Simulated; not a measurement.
# Structure relaxation of Be3Re

Level of theory: DFT PBE, scalar-relativistic, plane waves, PAW. Cutoff 420 eV, Γ-centred k mesh, Gaussian smearing, no spin polarisation in the final step.

The start puts Be3Re on the BiF3 (D0_3) structure type (Fm-3m, No. 225), with Re in place of Bi, Be in place of F, at a guessed volume.

```yaml
crystal:
  lattice:
    - [0.00000, 2.76746, 2.76746]
    - [2.76746, 0.00000, 2.76746]
    - [2.76746, 2.76746, 0.00000]
  atoms:
    - { symbol: Be, position: [0.50000, 0.50000, 0.50000] }
    - { symbol: Be, position: [0.25000, 0.25000, 0.25000] }
    - { symbol: Be, position: [0.75000, 0.75000, 0.75000] }
    - { symbol: Re, position: [0.00000, 0.00000, 0.00000] }
```

Cell and atoms relax at zero pressure; the relaxation can't lower the symmetry of the start. After a coarse first stage the cell is made exact in the group found at 0.06 Å.

Energies over the elements count from the elements' standard structures at the same level, with no empirical corrections.

Problem. Which crystal results?

Solution. It keeps Fm-3m (No. 225). The result has the BiF3 (D0_3) structure. Conventional cell: a = 5.416 Å. Be on Wyckoff site b (1 atom of the primitive cell) is coordinated by 8 Be at 2.34 Å and 6 Re at 2.71 Å; Be on Wyckoff site c (2 atoms of the primitive cell) has 4 Be at 2.34 Å, 4 Re at 2.34 Å and 6 Be at 2.71 Å; Re is coordinated by 8 Be at 2.34 Å and 6 Be at 2.71 Å.

Space group Fm-3m (No. 225). a = 5.416 Å, b = 5.416 Å, c = 5.416 Å, α = 90.00°, β = 90.00°, γ = 90.00°
```json
{"atom": "Be", "site": "4b", "symmetry": "m-3m", "x": "0.5000", "y": "0.0000", "z": "0.0000"}
{"atom": "Be", "site": "8c", "symmetry": "-43m", "x": "0.2500", "y": "0.7500", "z": "0.7500"}
{"atom": "Re", "site": "4a", "symmetry": "m-3m", "x": "0.0000", "y": "0.0000", "z": "0.0000"}
```

Problem. What are its volume, energy, density and gap?

Solution. The volume per atom is 9.93 Å³ and the density is 8.92 g/cm³. The energy over the elements is 0.19 eV/atom. The gap on the 14×14×14 mesh is 0 eV (a metal).

The final run used a 14×14×14 mesh on its 4-atom cell and 0.10 eV smearing. For metals, differences of a few meV/atom aren't resolved. Spin–orbit coupling is left out. A structure relaxed within its symmetry needn't be a true minimum.

Cost: 3 runs of about 0.27 core-minutes in all, on Arm Neoverse V1 (shared hosts).